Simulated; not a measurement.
System: bcc Li. Method: PBE (plane waves, PAW).

Numerical settings: plane-wave cutoff 500 eV, 12×12×1 k mesh (along the axes of the cell as run), Fermi–Dirac smearing 0.1 eV, scalar-relativistic PAW data made under PBE.

Task: Give the computed surface energy of the (311) face and work function of the (311) face.

Result: 
* **surface energy of the (311) face**: 0.52 J/m²
* **work function of the (311) face**: 2.95 eV

The slab of 22 atoms is relaxed and unreconstructed.

Computed values are for the static lattice.
